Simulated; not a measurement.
Geometry optimisation, RKS PBE0-D4/6-31G.

Input:

```yaml
crystal:
  periodic: [false, false, false]
  atoms:
    - { symbol: C, position_ang: [-0.5199, 0.9799, 0.0556] }
    - { symbol: C, position_ang: [-0.2195, -0.4052, 0.4238] }
    - { symbol: C, position_ang: [0.9246, -0.8787, -0.4089] }
    - { symbol: S, position_ang: [0.9001, -2.1334, -1.4871] }
    - { symbol: H, position_ang: [-0.8663, 1.0806, -1.0252] }
    - { symbol: H, position_ang: [-1.3958, 1.4068, 0.6582] }
    - { symbol: H, position_ang: [0.3139, 1.6959, 0.1899] }
    - { symbol: H, position_ang: [-1.05, -1.0339, 0.2898] }
    - { symbol: H, position_ang: [0.0842, -0.4197, 1.5211] }
    - { symbol: H, position_ang: [1.9117, -0.3435, -0.2143] }
basis:
  gaussian: { orbitals: "6-31G" }
hamiltonian:
  xc: pbe0
  dispersion: d4
relax:
  f_tol: 0.02
  max_steps: 50
output:
  orbitals: {}
```

Command:

```bash
$ dft run input.yaml --threads 1 --pin off --max-ram 2048MiB --backend cpu --events-out ev --progress --plain --runs-dir out
```

Task: Where does it end, and by what steps?

Result: The forces met the threshold. Limits of this set-up: no polarisation functions. After 6 steps the energy has fallen by 0.280 eV; S4 moved furthest, 0.08 Å.

```
step  energy less start (eV)  largest force component (eV/Å)  accepted
   0                  0.0000                           3.384       yes
   1                 -0.1535                           1.485       yes
   2                 -0.2521                           0.729       yes
   3                 -0.2727                           0.429       yes
   4                 -0.2791                           0.109       yes
   5                 -0.2800                           0.042       yes
   6                 -0.2801                           0.017       yes
```

```xyz
10
Properties=species:S:1:pos:R:3
C -0.554 1.048 0.050
C -0.203 -0.406 0.414
C 0.951 -0.901 -0.385
S 0.937 -2.188 -1.440
H -0.867 1.119 -0.995
H -1.373 1.408 0.680
H 0.304 1.714 0.196
H -1.067 -1.062 0.269
H 0.074 -0.447 1.479
H 1.880 -0.337 -0.265
```

Run time: 19 s on 1 thread of Arm Neoverse V1, with other jobs on the host, peak memory 0.12 GiB.
